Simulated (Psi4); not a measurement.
**C3H3N (Z-propargylimine): DSD-PBEP86/def2-SVPD (density fitting for correlation)**

What is the energy change on altering one bond length of C3H3N (Z-propargylimine) at DSD-PBEP86/def2-SVPD (density fitting for correlation)? 

The calculation is run with Psi4 1.11.

4 further runs of the same task are left out: 4 set aside as unsound or not needed.

**1. The molecule**

The species is C3H3N (7 atoms), meant as a singlet with charge 0. SMILES: `[H]/N=C\C#C`. The coordinates come from a PBE0-D4/def2-TZVP relaxation.

Bond lengths: N2–C3 1.269 Å, C3–C4 1.430 Å, C4–C5 1.202 Å, H1–N2 1.021 Å, C3–H6 1.092 Å, C5–H7 1.065 Å. Angles: N2–C3–C4 126.0°, C3–C4–C5 179.5°, N2–C3–H6 118.1°, C4–C3–H6 115.9°, H1–N2–C3 110.5°, C4–C5–H7 179.6°.

**2. The energy at DSD-PBEP86/def2-SVPD (density fitting for correlation)**

Input file c3h3n_ase.py:

```python
import numpy as np
from ase.calculators.psi4 import Psi4
from ase import Atoms

mol = Atoms(['H', 'N', 'C', 'C', 'C', 'H', 'H'], positions=[
    [0.042980, -1.921630, 0.276790],
    [0.571870, -1.414880, 0.988450],
    [0.520410, -0.165300, 0.774280],
    [-0.170650, 0.476280, -0.301020],
    [-0.748370, 1.024920, -1.201350],
    [1.046470, 0.497080, 1.464630],
    [-1.262700, 1.503530, -2.001770],
])
calc = Psi4(atoms=mol, method='dsd-pbep86', basis='def2-SVPD', memory='1600MB', num_threads=1, charge=0, multiplicity=1, label='c3h3n')
calc.psi4.set_options({'puream': True, 'e_convergence': 1e-09, 'd_convergence': 1e-08, 'scf_type': 'pk', 'dft_radial_points': 99, 'dft_spherical_points': 590, 'num_frozen_docc': 4})
mol.calc = calc

print(f'energy: {mol.get_potential_energy():.6f} eV')
```

Started as:

```bash
$ python c3h3n_ase.py
```

c3h3n.dat:

```text
=> Loading Basis Set <=

    Name: DEF2-SVPD
    Role: ORBITAL
    Keyword: BASIS

         ---------------------------------------------------------
                                   SCF
                              RKS Reference
                        1 Threads,   1525 MiB Core
         ---------------------------------------------------------

  ==> Geometry <==

    Molecular point group: c1
    Full point group: C1

    Geometry (in Angstrom), charge = 0, multiplicity = 1:

       Center              X                  Y                   Z               Mass
    ------------   -----------------  -----------------  -----------------  -----------------
         H           -0.014538588250    -1.851810798315     0.185479678385     1.007825032230
         N            0.514351411750    -1.345060798315     0.897139678385    14.003074004430
         C            0.462891411750    -0.095480798315     0.682969678385    12.000000000000
         C           -0.228168588250     0.546099201685    -0.392330321615    12.000000000000
         C           -0.805888588250     1.094739201685    -1.292660321615    12.000000000000
         H            0.988951411750     0.566899201685     1.373319678385     1.007825032230
         H           -1.320218588250     1.573349201685    -2.093080321615     1.007825032230

  Running in c1 symmetry.

  Rotational constants: A =      1.85850  B =      0.16341  C =      0.15020 [cm^-1]
  Rotational constants: A =  55716.39600  B =   4898.89852  C =   4502.97193 [MHz]
  Nuclear repulsion =   90.646063276904499

  Charge       = 0
  Multiplicity = 1
  Electrons    = 28
  Nalpha       = 14
  Nbeta        = 14

  ==> Algorithm <==

  SCF Algorithm Type is PK.
  DIIS enabled.
  MOM disabled.
  Fractional occupation disabled.
  Guess Type is SAD.
  Energy threshold   = 1.00e-09
  Density threshold  = 1.00e-08
  Integral threshold = 1.00e-12

  ==> Primary Basis <==

  Basis Set: DEF2-SVPD
    Blend: DEF2-SVPD
    Number of shells: 44
    Number of basis functions: 104
    Number of Cartesian functions: 112
    Spherical Harmonics?: true
    Max angular momentum: 2

  ==> DFT Potential <==

   => LibXC <=

    Version 7.1.2

   => Composite Functional: DSD-PBEP86 <=

    DSD-PBEP86 SCS Double Hybrid XC Functional (not dispersion corrected)

    Deriv               =              1
    GGA                 =           TRUE
    Meta                =          FALSE

    Exchange Hybrid     =           TRUE
    MP2 Hybrid          =           TRUE

   => Exchange Functionals <=

    0.2800     XC_GGA_X_PBE

   => Exact (HF) Exchange <=

    0.7200               HF

   => Correlation Functionals <=

    0.4400     XC_GGA_C_P86

   => MP2 Correlation <=

    MP2 SCS Hybrid      =           TRUE
    MP2 OS Alpha        =       0.510000
    MP2 SS Alpha        =       0.360000

   => LibXC Density Thresholds  <==

    XC_GGA_C_P86:  1.00E-15
    XC_GGA_X_PBE:  1.00E-15

   => Molecular Quadrature <=

    Radial Scheme          =       TREUTLER
    Pruning Scheme         =           NONE
    Nuclear Scheme         =       TREUTLER

    Blocking Scheme        =         OCTREE
    BS radius alpha        =              1
    Pruning alpha          =              1
    Radial Points          =             99
    Spherical Points       =            590
    Total Points           =         391982
    Total Blocks           =           2839
    Max Points             =            256
    Max Functions          =            103
    Weights Tolerance      =       1.00E-15

  ==> Integral Setup <==

  Using in-core PK algorithm.
   Calculation information:
      Number of atoms:                   7
      Number of AO shells:              44
      Number of primitives:             74
      Number of atomic orbitals:       112
      Number of basis functions:       104

      Integral cutoff                 1.00e-12
      Number of threads:                 1

  Performing in-core PK
  Using 29817060 doubles for integral storage.
  We computed 476403 shell quartets total.
  Whereas there are 490545 unique shell quartets.

  ==> DiskJK: Disk-Based J/K Matrices <==

    J tasked:                  Yes
    K tasked:                  Yes
    wK tasked:                  No
    Memory [MiB]:              892
    Schwarz Cutoff:          1E-12

  Cached 20.0% of DFT collocation blocks in 0.205 [GiB].

  Minimum eigenvalue in the overlap matrix is 3.5017736784E-05.
  Reciprocal condition number of the overlap matrix is 4.2548200000E-06.
    Using symmetric orthogonalization.

  ==> Pre-Iterations <==

  SCF Guess: Superposition of Atomic Densities via on-the-fly atomic UHF (no occupation information).

   -------------------------
    Irrep   Nso     Nmo
   -------------------------
     A        104     104
   -------------------------
    Total     104     104
   -------------------------

  ==> Iterations <==

                        Total Energy        Delta E     RMS |[F,P]|

   @RKS iter SAD:  -169.12170425766962   -1.69122e+02   0.00000e+00
   @RKS iter   1:  -169.90344909955735   -7.81745e-01   4.03181e-03 DIIS/ADIIS
   @RKS iter   2:  -169.95920260510741   -5.57535e-02   2.86129e-03 DIIS/ADIIS
   @RKS iter   3:  -169.99689457069715   -3.76920e-02   5.86750e-04 DIIS/ADIIS
   @RKS iter   4:  -169.99877908347281   -1.88451e-03   1.53368e-04 DIIS/ADIIS
   @RKS iter   5:  -169.99893839683745   -1.59313e-04   3.72187e-05 DIIS
   @RKS iter   6:  -169.99894658482870   -8.18799e-06   1.90976e-05 DIIS
   @RKS iter   7:  -169.99894941520367   -2.83037e-06   5.99979e-06 DIIS
   @RKS iter   8:  -169.99894992405612   -5.08852e-07   2.22002e-06 DIIS
   @RKS iter   9:  -169.99895000710021   -8.30441e-08   7.38718e-07 DIIS
   @RKS iter  10:  -169.99895003171434   -2.46141e-08   2.29434e-07 DIIS
   @RKS iter  11:  -169.99895003083975    8.74593e-10   7.27589e-08 DIIS
   @RKS iter  12:  -169.99895003096302   -1.23265e-10   1.53074e-08 DIIS
   @RKS iter  13:  -169.99895003096825   -5.22959e-12   3.27595e-09 DIIS
  Energy and wave function converged.

  ==> Post-Iterations <==

   Electrons on quadrature grid:
      Ntotal   =   27.9999999176 ; deviation = -8.244e-08

    Orbital Energies [Eh]
    ---------------------

    Doubly Occupied:

       1A    -15.145626     2A    -10.947252     3A    -10.898487
       4A    -10.893432     5A     -1.124615     6A     -0.957007
       7A     -0.814390     8A     -0.697046     9A     -0.651419
      10A     -0.578068    11A     -0.472994    12A     -0.406646
      13A     -0.386266    14A     -0.367283

    Virtual:

      15A      0.026368    16A      0.067833    17A      0.093955
      18A      0.112063    19A      0.121792    20A      0.150224
      21A      0.168986    22A      0.207249    23A      0.223891
      24A      0.234823    25A      0.245322    26A      0.251175
      27A      0.284803    28A      0.298402    29A      0.299192
      30A      0.325028    31A      0.339981    32A      0.346288
      33A      0.372927    34A      0.374825    35A      0.397965
      36A      0.410047    37A      0.415620    38A      0.425301
      39A      0.432352    40A      0.437856    41A      0.469260
      42A      0.473541    43A      0.499887    44A      0.505907
      45A      0.544949    46A      0.550885    47A      0.576495
      48A      0.582870    49A      0.605641    50A      0.619192
      51A      0.673031    52A      0.677229    53A      0.729435
      54A      0.753392    55A      0.789804    56A      0.821145
      57A      0.847927    58A      1.000829    59A      1.041032
      60A      1.060792    61A      1.065724    62A      1.146478
      63A      1.159527    64A      1.161906    65A      1.183473
      66A      1.209972    67A      1.262284    68A      1.308708
      69A      1.318400    70A      1.375929    71A      1.419411
      72A      1.439937    73A      1.618030    74A      1.620308
      75A      1.658335    76A      1.688538    77A      1.723713
      78A      1.750394    79A      1.798774    80A      1.856579
      81A      1.866725    82A      1.964874    83A      1.988909
      84A      2.060875    85A      2.100772    86A      2.154535
      87A      2.190592    88A      2.216130    89A      2.255538
      90A      2.316276    91A      2.342753    92A      2.420510
      93A      2.504252    94A      2.642948    95A      2.807302
      96A      2.897769    97A      2.926373    98A      3.117193
      99A      3.161958   100A      3.321806   101A      3.414509
     102A      3.602358   103A      3.735741   104A      4.166479

    Final Occupation by Irrep:
              A
    DOCC [    14 ]
    NA   [    14 ]
    NB   [    14 ]

  @RKS Final Energy:  -169.99895003096825

   => Energetics <=

    Nuclear Repulsion Energy =             90.6460632769044992
    One-Electron Energy =                -407.6855340510794576
    Two-Electron Energy =                 153.9171501535270465
    DFT Exchange-Correlation Energy =      -6.8766294103203345
    Empirical Dispersion Energy =           0.0000000000000000
    VV10 Nonlocal Energy =                  0.0000000000000000
    Total Energy =                       -169.9989500309682455

Computation Completed

Properties will be evaluated at   0.000000,   0.000000,   0.000000 [a0]

Properties computed using the SCF density matrix

 Multipole Moments:

 ------------------------------------------------------------------------------------
     Multipole            Electronic (a.u.)      Nuclear  (a.u.)        Total (a.u.)
 ------------------------------------------------------------------------------------

 L = 1.  Multiply by 2.5417464519 to convert [e a0] to [Debye]
 Dipole X            :         -0.0694800           -0.3256763           -0.3951563
 Dipole Y            :          0.2891114            0.2743082            0.5634196
 Dipole Z            :         -0.1332990           -0.5034779           -0.6367769
 Magnitude           :                                                    0.9375899

 ------------------------------------------------------------------------------------

	total time  =         12 seconds =       0.20 minutes

   => Loading Basis Set <=

    Name: (DEF2-SVPD AUX)
    Role: RIFIT
    Keyword: DF_BASIS_MP2

	 --------------------------------------------------------
	                          DF-MP2
	      2nd-Order Density-Fitted Moller-Plesset Theory
	              RMP2 Wavefunction,   1 Threads

	 --------------------------------------------------------

   => Auxiliary Basis Set <=

  Basis Set: (DEF2-SVPD AUX)
    Blend: DEF2-SVPD-RI
    Number of shells: 107
    Number of basis functions: 325
    Number of Cartesian functions: 375
    Spherical Harmonics?: true
    Max angular momentum: 3

	 --------------------------------------------------------
	                 NBF =   104, NAUX =   325
	 --------------------------------------------------------
	   CLASS    FOCC     OCC    AOCC    AVIR     VIR    FVIR
	   PAIRS       4      14      10      90      90       0
	 --------------------------------------------------------

	-----------------------------------------------------------
	 ==================> DF-MP2 Energies <====================
	-----------------------------------------------------------
	 Reference Energy          =    -169.9989500309682455 [Eh]
	 Singles Energy            =      -0.0000000000000000 [Eh]
	 Same-Spin Energy          =      -0.1633452457230294 [Eh]
	 Opposite-Spin Energy      =      -0.4763230803674196 [Eh]
	 Correlation Energy        =      -0.6396683260904490 [Eh]
	 Total Energy              =    -170.6386183570587036 [Eh]
	-----------------------------------------------------------
	 ================> DF-SCS-MP2 Energies <==================
	-----------------------------------------------------------
	 SCS Same-Spin Scale       =       0.3600000000000000 [-]
	 SCS Opposite-Spin Scale   =       0.5100000000000000 [-]
	 SCS Same-Spin Energy      =      -0.0588042884602906 [Eh]
	 SCS Opposite-Spin Energy  =      -0.2429247709873840 [Eh]
	 SCS Correlation Energy    =      -0.6260361116819133 [Eh]
	 SCS Total Energy          =    -170.6249861426501582 [Eh]
	-----------------------------------------------------------

    DSD-PBEP86 Energy Summary
    -------------------------
    DFT Reference Energy                  =  -169.9989500309682455
    Scaled MP2 Correlation                =    -0.3017290594476746
    @Final double-hybrid DFT total energy =  -170.3006790904159118

	total time  =          1 seconds =       0.02 minutes
```

Standard output:

```text
energy: -4634.117519 eV
```

Wall time 14 s (1 thread of Intel Xeon 6975P-C (Granite Rapids), shared host); peak memory 0.68 GiB.

[end of part 1 of 2]
